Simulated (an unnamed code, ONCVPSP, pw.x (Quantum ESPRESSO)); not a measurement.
Equation-of-state test of one ONCV potential (radium (Ra))

```json
{"Element": "radium (Ra)", "Generator": "ONCVPSP 4.0.1.1 (patched build)", "Type": "optimised norm-conserving Vanderbilt (ONCV)", "Functional": "PBE", "Relativity": "scalar-relativistic", "Frozen core": "[Xe] 4f14 5d10", "Valence charge": "10", "Reference configuration": "6s2 6p6 7s1.75 (charge +0.25)", "Partial waves": "6s+7s: rc 2.65 bohr, ncon 4, nbas 9, qcut 5.6 1/bohr, 2 projectors; 6p: rc 3.05 bohr, ncon 4, nbas 8, qcut 4.9 1/bohr, 2 projectors, debl 1.9 Ha; d scattering state at 0.09 Ha: rc 2.75 bohr, ncon 4, nbas 7, qcut 3.3 1/bohr, 2 projectors, debl 3.5 Ha", "Local potential": "polynomial inside 2.50 bohr (lpopt 5, dvloc0 4 Ha)", "Core correction": "Teter function, fcfact 5.75, rcfact 1.7"}
```

In the d channel the program set the typed energies aside and used 0.050, 3.550 Ha.

Crystal test: fcc Ra in pw.x 7.5, no spin, 9³ k-points, Fermi–Dirac smearing 0.01 Ry, cutoffs 50/200 Ry. The reference is all-electron LAPW (unnamed code) with the same functional, mesh and smearing; V0 and B0 come from Birch–Murnaghan fits to the pressures at five volumes. Errors are pseudo minus all-electron; Δ is the rms difference of the E(V) curves that follow from these fits, minima aligned, over ±6 % about the mean V0. Mesh and smearing are coarse, so the numbers serve the comparison and aren't converged zero-temperature values; the lattice is a test structure that the element need not adopt.

The all-electron pressure does not pass through zero within these volumes, so pressures are compared.

Problem. How far does the potential miss the all-electron equation of state?

Solution. mean pressure error (GPa): +0.23. This is a poor potential for the solid.

```
V (Å³/atom)  P all-electron (GPa)  P pseudo (GPa)
     64.820                  0.85            1.13
     66.526                  0.60            0.86
     68.232                  0.38            0.61
     69.938                  0.19            0.39
     71.644                  0.01            0.19
```

Problem. At the middle volume, how do free energy and pressure move when the wave cutoff is lowered (ecutrho kept at four times it)?

Solution.

```tsv
cutoff (Ry)	shift of F (meV/atom)	shift of P (GPa)
22	+9.3	-0.20
30	+0.3	-0.00
40	+0.0	-0.00
```

The run at the middle volume (35 k-points, 7 iterations) took about 26 s on one core of a shared host (Neoverse-N1, 64 threads, 124 GiB, load 54).
